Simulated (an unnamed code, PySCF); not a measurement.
This unnamed-code input computes a BLYP/def2-TZVPD energy:

Unnamed-code input:
```yaml
crystal:
  periodic: [false, false, false]
  atoms:
    - {symbol: B, position_ang: [-0.00000000, -0.00000000, -0.19866434]}
    - {symbol: H, position_ang: [0.00000000, 0.00000000, 0.99332168]}
basis:
  gaussian:
    orbitals: def2-TZVPD
hamiltonian:
  xc: {name: BLYP}
magnetization: {spin_polarized: true, initial_magnetization: 2}
output: {forces: true}
```

### Question
Write an input for the same energy in PySCF and say what it gives.

### Answer

```python
from pyscf import gto, scf, dft

mol = gto.M(
    atom='''
    B    -0.00000000   -0.00000000   -0.19866434
    H     0.00000000    0.00000000    0.99332168
    ''',
    basis='def2-tzvpd',
    charge=0,
    spin=2,
    symmetry='C2v',
    verbose=4,
)

mf = dft.UKS(mol, xc='blyp').density_fit(auxbasis='def2-universal-jkfit')
mf.grids.level = 3
mf.conv_tol = 1e-9
mf.max_cycle = 100
mf.max_memory = 1500
mf.kernel()
if not mf.converged:
    mf = mf.newton()
    mf.kernel(mf.make_rdm1())
mf.analyze()
```
It gives -25.23874 Eh, and the unnamed code -25.23873 Eh, a difference of 0.01 mEh.

This is an excited triplet: at this geometry the singlet lies 1.31 eV lower at CCSD(T)/CBS(aug-cc-pVTZ,aug-cc-pVQZ).
